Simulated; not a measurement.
## How the TA phonon frequency at L of rock-salt HfC moves with the method

No measured value is used here.

```tsv
level (code)	value (cm⁻¹)	cell (Å³/atom)
LDA	141	11.95
PBE	[?]	12.58
PBEsol	138	12.22
r²SCAN	131	12.49
```

Problem. Complete the blanks.

Solution. 
- PBE, value (cm⁻¹): 130

Density-functional levels without +SOC have no spin–orbit coupling. Each level is taken at its own relaxed cell. Cutoffs differ between the levels. The program's density-functional and Hartree–Fock values are scalar-relativistic unless marked +SOC, with PAW data made under PBE.
